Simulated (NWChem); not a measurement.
System: trifluoromethane (CHF₃); SMILES FC(F)F

Computed with NWChem. Pople sets run with spherical d functions. STO-3G and 3-21G are far too small for this property and stand as cheap habits. The geometry was optimised at PBE-D3(BJ)/def2-SVP. Vertical excitations in the gas phase; the lowest state need not have the same character in each row.

```csv
level,basis functions,"lowest excitation, singlet (eV)","lowest state with f > 0.02, singlet (eV)",orbital gap (eV),relative time
"PBE0/3-21G, TDA",38,13.12,13.50,14.40,1
"PBE0/6-31G*, TDA",58,13.15,13.22,14.31,2
"PBE0/6-31+G*, TDA",74,10.69,10.69,11.98,4
"PBE0/def2-SVP, TDA",61,12.22,12.22,13.45,2
"PBE0/def2-SVPD, TDA",97,10.98,10.98,12.29,9
"PBE0/def2-TZVP, TDA",130,11.86,11.86,13.18,20
"PBE0/aug-cc-pVDZ, TDA",101,10.29,10.29,11.43,10
```

The last column is a rough cost ratio, cheapest run = 1.
